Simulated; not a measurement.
What each rung costs, and what it gives

The pair of HF (SMILES F, atoms 1–2) and CO₂ (SMILES O=C=O, atoms 3–5), both closed shells, in one local arrangement (a lower one may exist), relaxed at PBE0-D4/def2-TZVP:

```tsv
atom	x (Å)	y (Å)	z (Å)
F1	0.0024	0.0928	-2.4131
H2	-0.0780	0.3578	-1.5311
O3	0.1950	-0.8184	2.2410
C4	0.0263	-0.1543	1.3149
O5	-0.1457	0.5223	0.3882
```

Interaction energies are counterpoise-corrected; the time is that of the whole pair.

Basis: as named in each row; cores frozen in the correlated methods. B3LYP uses VWN-RPA correlation. Extrapolation: Hartree–Fock as exp(−7.88 √X), correlation as X^−2.97.

Times are rough, for one single point on 2 threads of a shared host (Arm Neoverse V2).

The estimate by CCSD(T) at an estimated basis limit (MP2 extrapolated from triple and quadruple zeta, plus CCSD(T) − MP2 in triple zeta) is -0.128 eV.

```
   method        basis  time (s)  interaction energy (eV)  method less estimate
revPBE-D4  def2-TZVPPD         1                   -0.106                 0.022
  BLYP-D4  def2-TZVPPD         1                   -0.127                 0.001
  PBE0-D4  def2-TZVPPD         1                   -0.135                -0.007
   PBE-D4  def2-TZVPPD         1                   -0.136                -0.009
 HSE06-D4  def2-TZVPPD         1                   -0.135                -0.007
 B3LYP-D4  def2-TZVPPD         2                   -0.137                -0.009
r2SCAN-D4  def2-TZVPPD         2                   -0.133                -0.005
   B2PLYP  def2-TZVPPD         3                   -0.119                 0.009
   B97M-V  def2-TZVPPD         4                   -0.134                -0.006
  wB97X-V  def2-TZVPPD         4                   -0.130                -0.002
  wB97M-V  def2-TZVPPD         4                   -0.129                -0.001
      MP2  def2-QZVPPD         6                   -0.119                 0.009
  CCSD(T)  def2-TZVPPD        34                   -0.117                 0.011
```

No T1 diagnostic of these runs exceeds 0.018.
